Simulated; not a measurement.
# Basis-set limit of WCH₃SF, singlet

| atom | x (Å) | y (Å) | z (Å) |
| --- | --- | --- | --- |
| C | -0.8475 | -0.2796 | 0.6833 |
| W | 0.2711 | 0.3128 | -0.8652 |
| F | 0.9135 | -0.7591 | -2.2337 |
| S | 1.1707 | 2.1553 | -0.4233 |
| H | -0.8551 | 0.1611 | 1.6869 |
| H | -1.1622 | -1.3355 | 0.6786 |
| H | -1.6182 | 0.3145 | 0.0388 |

RHF determinant, valence electrons correlated, core potentials past Kr. Energies in eV.

```tsv
set	X	functions	Hartree–Fock	MP2 correlation	CCSD(T) correlation	time
def2-TZVPP	3	202	-16410.8207	-22.4929	-23.9513	12 s on 1 × NVIDIA H100 80GB HBM3 with 1 thread of AMD EPYC 7R13 Processor (Zen 3) (shared host)
def2-QZVPP	4	355	-16411.3400	-24.1512	-25.5088	21 s on 1 × NVIDIA H100 80GB HBM3 with 1 thread of AMD EPYC 7R13 Processor (Zen 3) (shared host)
```

Hartree–Fock is taken to follow E(X) = E∞ + A·exp(−7.88·√X), correlation E(X) = E∞ + B·X^−2.97.

Cautions: no spin-orbit coupling; outer-core shells of the metal frozen; higher spins were not checked; the shape changed its bonds on relaxing; restricted determinant unstable towards unrestricted.

Question: Work out the CCSD(T) energy at the limit, and how far the shortcut misses it that extrapolates MP2 and adds CCSD(T) minus MP2 from the smaller set.

Answer: Hartree–Fock: E∞ = E4 + 0.1377·(E4 − E3) = -16411.4116. Correlation: E∞ = E4 + 0.7407·(E4 − E3) = -26.6624 for CCSD(T) and -25.3796 for MP2. The limit is -16438.0740 eV, 1.225 eV below def2-QZVPP. The shortcut gives a correlation energy of -25.3796 + (-1.4584) = -26.8380, 176 meV lower than the direct value.

Past Ne part of the Hartree–Fock step between the two sets comes from the cores, which don't follow the formula, so the 72 meV that it adds to the total can overshoot; that part largely cancels in differences.

The exponents were fitted on light atoms, and def2 sets of heavy atoms don't grow evenly, so the limit is rough here.
